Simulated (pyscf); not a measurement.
PySCF, gas phase, ωB97X-D3(BJ)/def2-SVP geometries. MP2 and CC: frozen core, UHF for open shells. ΔMP2 is the change of the MP2 total energy from the triple- to the quadruple-zeta basis.

Question: PBE/def2-TZVP puts the barrier of hydrogen chloride (HCl) + H₂N–Ge:–Cl [singlet] → Cl–Ge:–Cl [singlet] + ammonia (NH₃) (four-centre exchange; singlet surface; Cl–H, Ge–N broken, Cl–Ge, H–N formed) at -3.9 kcal/mol and the reaction energy at -12.8 kcal/mol, from the separated reactants. What do M06-2X/def2-TZVP, ωB97M-D3(BJ)/def2-TZVP, CCSD(T)/def2-TZVPP + ΔMP2(QZVPP) give on the same structures?

Answer: M06-2X: ΔE‡ = -1.1 kcal/mol, ΔE = -10.8 kcal/mol; ωB97M-D3(BJ): ΔE‡ = -0.4 kcal/mol, ΔE = -11.2 kcal/mol; CCSD(T): ΔE‡ = 1.1 kcal/mol, ΔE = -10.3 kcal/mol. PBE's barrier lies under all of them, by 2.8 to 5.0 kcal/mol. Its reaction energy lies under all of them, by 1.7 to 2.6 kcal/mol. On the reactant side the descent ends in a complex, 4.0 kcal/mol under the separated species and 1.9 kcal/mol under the saddle at ωB97X-D3(BJ)/def2-TZVP. On the product side the descent ends in an adduct with a Ge–N contact, 24.0 kcal/mol under the separated species and 34.4 kcal/mol under the saddle at ωB97X-D3(BJ)/def2-TZVP. At PBE, M06-2X, ωB97M-D3(BJ) the saddle lies under the separated reactants, which points to a path from their complex (located at ωB97X-D3(BJ) alone). What is counted as broken (Ge–N) persists as a longer contact in the product adduct; parting that adduct is a step of its own. At ωB97X-D3(BJ)/def2-TZVP the barrier from the zero used here is -2.1 kcal/mol. One saddle was located; it need not be the lowest between these sides. The CCSD(T) − MP2 part came from the unnamed code, without density fitting, on the same reference. The frozen core leaves the outer d or s,p core shells of the metals and heavy elements correlated in the MP2 and CC values, and def2-TZVPP describes them poorly, which can shift differences by a few kcal/mol. Elements up to Kr have no core potential and no relativistic terms here.
